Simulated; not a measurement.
**CH3NO: interaction energy of a dimer with the counterpoise correction from a Python script**

How strongly do two molecules of CH3NO bind, and how much of that is basis error? Wanted for CH3NO: the interaction energy of a dimer with the counterpoise correction. SMILES: NC=O.

All numbers are computed with the Python package of the program. Level of theory: Hartree-Fock/def2-SVP.

**1. The system**

Bond lengths: N1–C2 1.399 Å, C2–O3 1.245 Å, N1–H4 0.962 Å, N1–H5 0.968 Å, C2–H6 1.115 Å. Angles: N1–C2–O3 124.4°, N1–C2–H6 112.0°, O3–C2–H6 123.7°, C2–N1–H4 115.6°, C2–N1–H5 124.0°, H4–N1–H5 120.0°.

The script holds or builds the structure itself.

**2. Script**

ch3no.py

```python
"""Binding of a CH3NO dimer at a trial geometry."""

import dft as az

FIRST = [
    ("N", (0.1675, -0.6301, -0.322)),
    ("C", (-0.1311, 0.5725, 0.3276)),
    ("O", (-1.2722, 0.9084, 0.6937)),
    ("H", (-0.5866, -1.1916, -0.5235)),
    ("H", (1.0447, -0.858, -0.6611)),
    ("H", (0.7779, 1.1989, 0.4854)),
]
SECOND = [
    ("N", (-2.8348, -2.3112, -3.162)),
    ("C", (-2.5275, -2.1714, -1.8043)),
    ("O", (-2.0303, -3.0696, -1.1007)),
    ("H", (-2.6808, -3.184, -3.5349)),
    ("H", (-3.2796, -1.6318, -3.6883)),
    ("H", (-2.7767, -1.1538, -1.4222)),
]

def energy(atoms, ghosts=()):
    molecule = az.Crystal.molecule()
    for symbol, xyz in atoms:
        molecule = molecule.atom(symbol, xyz)
    calc = (
        molecule.calculation()
        .basis(gaussian="def2-SVP")
        .functional("hf")
    )
    deck = calc.input()
    if ghosts:
        deck = deck.set(az.key.basis.gaussian.ghost_atoms, [{"symbol": s, "position_ang": list(xyz)} for s, xyz in ghosts])
    return az.Session.from_dict(deck).plan().execute().report["free_energy_ev"]


def main() -> None:
    # ghost atoms carry the functions of the partner
    both = energy(FIRST + SECOND)
    alone = energy(FIRST) + energy(SECOND)
    ghosted = energy(FIRST, SECOND) + energy(SECOND, FIRST)
    print(f"dimer {both:.6f} eV")
    print(f"interaction, uncorrected   {23.060548 * (both - alone):8.3f} kcal/mol")
    print(f"interaction, counterpoise  {23.060548 * (both - ghosted):8.3f} kcal/mol")
    print(f"basis-set superposition    {23.060548 * (alone - ghosted):8.3f} kcal/mol")


if __name__ == "__main__":
    main()
```

**3. The calls as engine input**

The engine receives this input (first run):

```yaml
crystal:
  periodic: [false, false, false]
  atoms:
    - { symbol: "N", position_ang: [0.1675, -0.6301, -0.322] }
    - { symbol: C, position_ang: [-0.1311, 0.5725, 0.3276] }
    - { symbol: O, position_ang: [-1.2722, 0.9084, 0.6937] }
    - { symbol: H, position_ang: [-0.5866, -1.1916, -0.5235] }
    - { symbol: H, position_ang: [1.0447, -0.858, -0.6611] }
    - { symbol: H, position_ang: [0.7779, 1.1989, 0.4854] }
    - { symbol: "N", position_ang: [-2.8348, -2.3112, -3.162] }
    - { symbol: C, position_ang: [-2.5275, -2.1714, -1.8043] }
    - { symbol: O, position_ang: [-2.0303, -3.0696, -1.1007] }
    - { symbol: H, position_ang: [-2.6808, -3.184, -3.5349] }
    - { symbol: H, position_ang: [-3.2796, -1.6318, -3.6883] }
    - { symbol: H, position_ang: [-2.7767, -1.1538, -1.4222] }
basis:
  gaussian:
    orbitals: def2-SVP
hamiltonian:
  xc: hf
```

**4. The run**

Launch:

```sh
$ python ch3no.py
```

Output:

```text
dimer -9186.462095 eV
interaction, uncorrected     -2.735 kcal/mol
interaction, counterpoise    -1.525 kcal/mol
basis-set superposition       1.210 kcal/mol
```

Run time: 2.8 s. Hardware: 1 thread of Arm Neoverse V2, shared host; peak memory 0.25 GiB.

**5. Inputs of later runs**

The engine's inputs for some of the other runs:

Run 2, against run 1:

```diff
@@ -10,6 +9,0 @@
-    - { symbol: "N", position_ang: [-2.8348, -2.3112, -3.162] }
-    - { symbol: C, position_ang: [-2.5275, -2.1714, -1.8043] }
-    - { symbol: O, position_ang: [-2.0303, -3.0696, -1.1007] }
-    - { symbol: H, position_ang: [-2.6808, -3.184, -3.5349] }
-    - { symbol: H, position_ang: [-3.2796, -1.6318, -3.6883] }
-    - { symbol: H, position_ang: [-2.7767, -1.1538, -1.4222] }
```

Run 4, against run 1:

```diff
@@ -10,6 +9,0 @@
-    - { symbol: "N", position_ang: [-2.8348, -2.3112, -3.162] }
-    - { symbol: C, position_ang: [-2.5275, -2.1714, -1.8043] }
-    - { symbol: O, position_ang: [-2.0303, -3.0696, -1.1007] }
-    - { symbol: H, position_ang: [-2.6808, -3.184, -3.5349] }
-    - { symbol: H, position_ang: [-3.2796, -1.6318, -3.6883] }
-    - { symbol: H, position_ang: [-2.7767, -1.1538, -1.4222] }
@@ -18,0 +13,7 @@
+    ghost_atoms:
+      - { symbol: "N", position_ang: [-2.8348, -2.3112, -3.162] }
+      - { symbol: C, position_ang: [-2.5275, -2.1714, -1.8043] }
+      - { symbol: O, position_ang: [-2.0303, -3.0696, -1.1007] }
+      - { symbol: H, position_ang: [-2.6808, -3.184, -3.5349] }
+      - { symbol: H, position_ang: [-3.2796, -1.6318, -3.6883] }
+      - { symbol: H, position_ang: [-2.7767, -1.1538, -1.4222] }
```

Run 5, against run 1:

```diff
@@ -4,6 +3,0 @@
-    - { symbol: "N", position_ang: [0.1675, -0.6301, -0.322] }
-    - { symbol: C, position_ang: [-0.1311, 0.5725, 0.3276] }
-    - { symbol: O, position_ang: [-1.2722, 0.9084, 0.6937] }
-    - { symbol: H, position_ang: [-0.5866, -1.1916, -0.5235] }
-    - { symbol: H, position_ang: [1.0447, -0.858, -0.6611] }
-    - { symbol: H, position_ang: [0.7779, 1.1989, 0.4854] }
@@ -18,0 +13,7 @@
+    ghost_atoms:
+      - { symbol: "N", position_ang: [0.1675, -0.6301, -0.322] }
+      - { symbol: C, position_ang: [-0.1311, 0.5725, 0.3276] }
+      - { symbol: O, position_ang: [-1.2722, 0.9084, 0.6937] }
+      - { symbol: H, position_ang: [-0.5866, -1.1916, -0.5235] }
+      - { symbol: H, position_ang: [1.0447, -0.858, -0.6611] }
+      - { symbol: H, position_ang: [0.7779, 1.1989, 0.4854] }
```

**6. The engine's runs**

The 5 runs, in the order started:

```
run    system  ghost atoms  energy (eV)  SCF cycles  CPU time (s)
  1  C2H6N2O2      not set   -9186.4621          13          0.88
  2     CH3NO      not set   -4593.1718          13          0.22
  3     CH3NO      not set   -4593.1717          13          0.22
  4     CH3NO  a list of 6   -4593.1952          13          0.51
  5     CH3NO  a list of 6   -4593.2008          13          0.51
```

Totals carry meaning only in balanced differences at one level of theory.

**7. Outcome**

| quantity | value |
| --- | --- |
| interaction energy, uncorrected | -2.735 kcal/mol |
| interaction energy, counterpoise | -1.525 kcal/mol |
| runs compared | 5 |

In words: The counterpoise correction takes away 44 % of the apparent binding. Uncorrected it is -2.735 kcal/mol, with the counterpoise correction -1.525 kcal/mol; the difference, 1.21 kcal/mol, is the superposition error. What to keep in mind:
- The dimer is a generated trial pose of unrelaxed monomers, not a minimum, so the figure is no binding energy, and the basis set is small.
- This level lacks the dispersion part of the attraction (electrostatics and induction are there), which can decide the sign where the interaction is weak.
